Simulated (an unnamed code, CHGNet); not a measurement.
For Se (R-3, No. 148), the machine-learned potential CHGNet 0.3.0 (trained on PBE and PBE+U data) gives:

- equilibrium lattice constant a = 14.433 Å
- c axis length = 4.762 Å

Task: What does PBE-D3(BJ) in the unnamed code (PAW) give for the same quantities?

Result: 
- lattice constant a: 10.855 Å (falls by 25 %)
- lattice parameter c: 4.440 Å (shrinks by 6.8 %)

Changes are worked out from the printed values.

Unless a cell is named, each level is at its own relaxed cell (CHGNet 0.3.0 47.72, PBE-D3(BJ) 25.17 Å³/atom).

Caveats: the cell moved over 20 % in volume from its start (CHGNet 0.3.0). The unnamed code's density-functional and Hartree–Fock values are scalar-relativistic unless marked +SOC, with PAW data made under PBE.

The unnamed code is a quantum-chemistry and plane-wave program.
